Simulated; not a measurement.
A first try at a single point in a Gaussian basis of C6H6, SMILES C#CCCC#C, using the DFT code, driven from Python.

`energy.py`:
```python
"""Single point of C6H6."""

import dft as az
import numpy as np

geometry_ang = [
    ("C", [-2.3529, 1.0202, -0.2992]),
    ("C", [-1.5639, 0.139, -0.0917]),
    ("C", [-0.5991, -0.9454, 0.1609]),
    ("C", [0.7074, -0.4336, 0.7682]),
    ("C", [1.5291, 0.3042, -0.207]),
    ("C", [2.2016, 0.9064, -0.9989]),
    ("H", [-3.0502, 1.8042, -0.4861]),
    ("H", [-1.0536, -1.6604, 0.8573]),
    ("H", [-0.4015, -1.4899, -0.7704]),
    ("H", [1.2853, -1.2918, 1.1318]),
    ("H", [0.5025, 0.2033, 1.6372]),
    ("H", [2.7952, 1.4437, -1.7022]),
]
geometry = az.Crystal.molecule()
for symbol, xyz in geometry_ang:
    geometry = geometry.atom(symbol, xyz)

model = geometry.calculation()
model = model.basis(gaussian="def2-SVPD")
model = model.functional("r2scan")
model = model.forces()
print(model.to_yaml())
out = model.run(outdir="tmp", threads=1, pin="off")
summary = out.report

print("reference energy %16.6f eV" % summary["reference_energy_ev"])
print("total energy     %16.6f eV" % summary["free_energy_ev"])
print("occupied orbitals outside the frozen core (up, down):", summary["n_occupied"], " frozen:", summary["n_frozen"], " virtual:", summary["n_virtual"])

state = summary["mean_field"]["state"]
print(f"mean field: {state['energy']['hartree']:.7f} Ha, <S^2> = {abs(state['spin_squared']):.4f}, stability: {state.get('stability', {}).get('kind')}")

symbols = [site.symbol for site in geometry.cartesian_sites]
forces = np.array(summary["forces_ev_ang"])
print("largest force", round(float(np.linalg.norm(forces, axis=1).max()), 4), "eV/A, rms", round(float(np.sqrt((forces ** 2).mean())), 4))

charges = summary["charge_distribution"]
print("dipole moment", round(4.803205 * float(np.linalg.norm(charges["dipole_moment_e_ang"])), 3), "D")
print("Mulliken:", [(s, round(q, 3)) for s, q in zip(symbols, charges["mulliken_charges_e"])])
```

Running `python energy.py` prints:
```text
crystal:
  periodic: [false, false, false]
  atoms:
    - { symbol: C, position_ang: [-2.3529, 1.0202, -0.2992] }
    - { symbol: C, position_ang: [-1.5639, 0.139, -0.0917] }
    - { symbol: C, position_ang: [-0.5991, -0.9454, 0.1609] }
    - { symbol: C, position_ang: [0.7074, -0.4336, 0.7682] }
    - { symbol: C, position_ang: [1.5291, 0.3042, -0.207] }
    - { symbol: C, position_ang: [2.2016, 0.9064, -0.9989] }
    - { symbol: H, position_ang: [-3.0502, 1.8042, -0.4861] }
    - { symbol: H, position_ang: [-1.0536, -1.6604, 0.8573] }
    - { symbol: H, position_ang: [-0.4015, -1.4899, -0.7704] }
    - { symbol: H, position_ang: [1.2853, -1.2918, 1.1318] }
    - { symbol: H, position_ang: [0.5025, 0.2033, 1.6372] }
    - { symbol: H, position_ang: [2.7952, 1.4437, -1.7022] }
basis:
  gaussian:
    orbitals: def2-SVPD
hamiltonian:
  xc: r2scan
output:
  forces: true

Traceback (most recent call last):
  File "energy.py", line 29, in <module>
    out = model.run(outdir="tmp", threads=1, pin="off")
TypeError: Calculation.run() got an unexpected keyword argument 'outdir'
```

Find the fault and give the corrected script.

The fault: run() has no such keyword. The correction:

Script `energy.py`:
```python
"""Single point of C6H6."""

import dft as az
import numpy as np

geometry_ang = [
    ("C", [-2.3529, 1.0202, -0.2992]),
    ("C", [-1.5639, 0.139, -0.0917]),
    ("C", [-0.5991, -0.9454, 0.1609]),
    ("C", [0.7074, -0.4336, 0.7682]),
    ("C", [1.5291, 0.3042, -0.207]),
    ("C", [2.2016, 0.9064, -0.9989]),
    ("H", [-3.0502, 1.8042, -0.4861]),
    ("H", [-1.0536, -1.6604, 0.8573]),
    ("H", [-0.4015, -1.4899, -0.7704]),
    ("H", [1.2853, -1.2918, 1.1318]),
    ("H", [0.5025, 0.2033, 1.6372]),
    ("H", [2.7952, 1.4437, -1.7022]),
]
geometry = az.Crystal.molecule()
for symbol, xyz in geometry_ang:
    geometry = geometry.atom(symbol, xyz)

model = geometry.calculation()
model = model.basis(gaussian="def2-SVPD")
model = model.functional("r2scan")
model = model.forces()
print(model.to_yaml())
out = model.run(threads=1, pin="off")
summary = out.report

print("reference energy %16.6f eV" % summary["reference_energy_ev"])
print("total energy     %16.6f eV" % summary["free_energy_ev"])
print("occupied orbitals outside the frozen core (up, down):", summary["n_occupied"], " frozen:", summary["n_frozen"], " virtual:", summary["n_virtual"])

state = summary["mean_field"]["state"]
print(f"mean field: {state['energy']['hartree']:.7f} Ha, <S^2> = {abs(state['spin_squared']):.4f}, stability: {state.get('stability', {}).get('kind')}")

symbols = [site.symbol for site in geometry.cartesian_sites]
forces = np.array(summary["forces_ev_ang"])
print("largest force", round(float(np.linalg.norm(forces, axis=1).max()), 4), "eV/A, rms", round(float(np.sqrt((forces ** 2).mean())), 4))

charges = summary["charge_distribution"]
print("dipole moment", round(4.803205 * float(np.linalg.norm(charges["dipole_moment_e_ang"])), 3), "D")
print("Mulliken:", [(s, round(q, 3)) for s, q in zip(symbols, charges["mulliken_charges_e"])])
```

The mended script runs so:

```console
$ python energy.py
crystal:
  periodic: [false, false, false]
  atoms:
    - { symbol: C, position_ang: [-2.3529, 1.0202, -0.2992] }
    - { symbol: C, position_ang: [-1.5639, 0.139, -0.0917] }
    - { symbol: C, position_ang: [-0.5991, -0.9454, 0.1609] }
    - { symbol: C, position_ang: [0.7074, -0.4336, 0.7682] }
    - { symbol: C, position_ang: [1.5291, 0.3042, -0.207] }
    - { symbol: C, position_ang: [2.2016, 0.9064, -0.9989] }
    - { symbol: H, position_ang: [-3.0502, 1.8042, -0.4861] }
    - { symbol: H, position_ang: [-1.0536, -1.6604, 0.8573] }
    - { symbol: H, position_ang: [-0.4015, -1.4899, -0.7704] }
    - { symbol: H, position_ang: [1.2853, -1.2918, 1.1318] }
    - { symbol: H, position_ang: [0.5025, 0.2033, 1.6372] }
    - { symbol: H, position_ang: [2.7952, 1.4437, -1.7022] }
basis:
  gaussian:
    orbitals: def2-SVPD
hamiltonian:
  xc: r2scan
output:
  forces: true

reference energy     -6307.259299 eV
total energy         -6307.259299 eV
occupied orbitals outside the frozen core (up, down): [21, 21]  frozen: 0  virtual: [147, 147]
mean field: -231.7875040 Ha, <S^2> = 0.0000, stability: minimum
largest force 1.8882 eV/A, rms 0.5678
dipole moment 0.925 D
Mulliken: [('C', -1.255), ('C', 1.237), ('C', 0.042), ('C', 0.042), ('C', 1.238), ('C', -1.256), ('H', -0.076), ('H', 0.024), ('H', 0.028), ('H', 0.024), ('H', 0.028), ('H', -0.076)]
```

Total energies depend on the basis set; only differences at equal settings carry meaning. The geometry is a force-field or estimated start, not a minimum of this method, and the basis set is short of its limit. Mulliken charges are unreliable in a basis with diffuse functions. Timing: 12 s on 1 thread of Arm Neoverse V1, with other jobs on the host, peak memory 0.28 GiB.
